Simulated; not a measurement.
Input for the program: R-CCSD(T)/aug-cc-pVDZ on CH5N (SMILES CN) with ghost functions, monomers drawn apart or pushed together.

Input:
```yaml
crystal:
  periodic: [false, false, false]
  atoms:
    - {symbol: C, position_ang: [-0.28242667, 0.21700349, 0.09658969]}
    - {symbol: N, position_ang: [0.80152730, -0.51392106, 0.77009952]}
    - {symbol: H, position_ang: [0.03996410, 1.24075050, -0.09343873]}
    - {symbol: H, position_ang: [-1.14173288, 0.24601657, 0.76498396]}
    - {symbol: H, position_ang: [-0.59079913, -0.23331086, -0.85141625]}
    - {symbol: H, position_ang: [1.62335655, -0.58019736, 0.18075694]}
    - {symbol: H, position_ang: [0.50019348, -1.45764737, 0.98961552]}
basis:
  gaussian:
    orbitals: aug-cc-pVDZ
    ghost_atoms:
      - {symbol: O, position_ang: [-1.12448769, -0.78488525, 4.65718995]}
      - {symbol: C, position_ang: [-0.32433548, -0.04681457, 5.18278104]}
      - {symbol: O, position_ang: [0.74871910, 0.46919852, 4.61085220]}
      - {symbol: H, position_ang: [-0.41088013, 0.28347249, 6.22885940]}
      - {symbol: H, position_ang: [0.80392525, 0.13378247, 3.64682359]}
magnetization: {spin_polarized: false}
correlation: {method: ccsd_t, electrons: outside_noble_gas}
scf: {lower_state_search: off}
```

Output:

```
WARN dft: RAYON_NUM_THREADS=1 ignored (pool sized by the plan → 1); use --threads N
Functional definition: HF
these checks for a lower state are left out or cut short: stability, starts, cluster_reference, orbital_swaps, neighbouring_geometries, increment
integrals: 0.57 GiB planned
1439 factors; integrals over basis functions are off by at most 8.6e-4 eV
mean field: 0.41 GiB planned
mean field evaluation 1: about -2588.9523 eV, gradient 3.2e1 eV
mean field evaluation 2: about -2588.9524 eV, gradient 3.2e1 eV
mean field evaluation 4: about -2591.3333 eV, gradient 2.6e0 eV
mean field evaluation 8: about -2591.3578 eV, gradient 1.9e-4 eV
mean field -2591.35782029 eV, -95.2306434104 hartree, gradient 2.3e-6 eV, S^2 0.000000; 0 other end points of the search recorded, 0 dependent functions left out
2 core orbitals not correlated
reference -2591.35782029 eV, -95.2306434104 hartree; 7, 7 occupied and 169, 169 virtual orbitals, 1439 factors
second order -9.33042130 eV of doubles, -0.00000000 eV of singles
coupled cluster: 2.18 GiB planned
cycle   1  -9.84307118 eV  change   -5.1e-1 eV  update   6.1e-2
cycle   2  -10.08856094 eV  change   -2.5e-1 eV  update   1.8e-2
cycle   3  -10.13014394 eV  change   -4.2e-2 eV  update   7.0e-3
cycle   4  -10.12956683 eV  change    5.8e-4 eV  update   1.8e-3
cycle   5  -10.12968297 eV  change   -1.2e-4 eV  update   6.9e-4
cycle   6  -10.12975654 eV  change   -7.4e-5 eV  update   2.4e-4
cycle   7  -10.12968142 eV  change    7.5e-5 eV  update   9.5e-5
cycle   8  -10.12966570 eV  change    1.6e-5 eV  update   3.8e-5
cycle   9  -10.12966538 eV  change    3.2e-7 eV  update   1.5e-5
perturbative correction -0.29128021 eV, -0.0107043502 hartree
Total energy: -2601.77876588 eV, -95.6136060973 hartree
Checks for a lower state left out: stability, starts, cluster_reference, orbital_swaps, neighbouring_geometries, increment
```

The calculation finished and met its thresholds.

Cost: roughly 18 core-seconds.
